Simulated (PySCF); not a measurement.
Compound: cyanoketene, C₃HNO.
Numbering: `[N:1]#[C:2][CH:3]=[C:4]=[O:5]` (hydrogens: H6 on C3)

The same species was optimised twice, with GFN2-xTB and with PBE0-D3(BJ)/def2-SVP (PySCF), and the same property calculations (PySCF, gas phase) were run on both structures.

```csv
coordinate,GFN2-xTB,PBE0-D3(BJ)/def2-SVP,change
C3=C4 (Å),1.304,1.330,+0.026
C3–H6 (Å),1.078,1.095,+0.017
N1≡C2 (Å),1.145,1.161,+0.016
C2–C3 (Å),1.405,1.415,+0.010
C4=O5 (Å),1.154,1.151,-0.003
C2–C3–H6 (°),117.1,121.1,+4.0
C4–C3–H6 (°),121.3,117.3,-4.0
N1–C2–C3 (°),178.4,179.4,+1.0
C3–C4–O5 (°),179.6,179.0,-0.6
C2–C3–C4 (°),121.6,121.6,0.0
```

Rotational constants: A = 30349, B = 2850, C = 2606 MHz (GFN2-xTB) against A = 29933, B = 2787, C = 2549 MHz (PBE0-D3(BJ)/def2-SVP). Point groups within 0.08 Å: Cs and Cs.

On the GFN2-xTB structure: HOMO (eV) -8.00 [PBE0/pcSseg-1]; LUMO (eV) -2.29 [PBE0/pcSseg-1]; dipole (D) 3.57 [PBE0/pcSseg-1]; GIAO shielding of N1 (ppm) -65.2 [PBE0/pcSseg-1]; GIAO shielding of C2 (ppm) 77.2 [PBE0/pcSseg-1]; GIAO shielding of C3 (ppm) 180.3 [PBE0/pcSseg-1]; GIAO shielding of C4 (ppm) -13.1 [PBE0/pcSseg-1]; GIAO shielding of O5 (ppm) -65.6 [PBE0/pcSseg-1].

Q: What do these properties become on the PBE0-D3(BJ)/def2-SVP structure?

A: 
```
                                    property          level  on GFN2-xTB  on PBE0-D3(BJ)/def2-SVP  change
                                   HOMO (eV)  PBE0/pcSseg-1        -8.00                    -7.92   +0.08
                                   LUMO (eV)  PBE0/pcSseg-1        -2.29                    -2.29    0.00
                                  dipole (D)  PBE0/pcSseg-1         3.57                     3.65   +0.08
energy, GFN2-xTB geometry as zero (kcal/mol)  PBE0/pcSseg-1          0.0                     -0.7    -0.7
                  GIAO shielding of N1 (ppm)  PBE0/pcSseg-1        -65.2                    -74.7    -9.5
                  GIAO shielding of C2 (ppm)  PBE0/pcSseg-1         77.2                     74.6    -2.6
                  GIAO shielding of C3 (ppm)  PBE0/pcSseg-1        180.3                    177.3    -3.0
                  GIAO shielding of C4 (ppm)  PBE0/pcSseg-1        -13.1                    -14.5    -1.4
                  GIAO shielding of O5 (ppm)  PBE0/pcSseg-1        -65.6                    -67.7    -2.1
```

The heavy atoms differ by 0.020 Å rms after alignment. Among all bonds C3=C4 changes most (+0.026 Å). Changes are differences of the printed values. Neither structure is proved a minimum here.

Wall times with 6 atoms in the input: PBE0/pcSseg-1 NMR shielding (2 runs), 4.2 to 4.4 s each; PBE0-D3(BJ)/def2-SVP geometry optimisation, 8.1 s. They ran on one thread (processor not recorded). The times give a sense of scale, and aren't a controlled comparison.
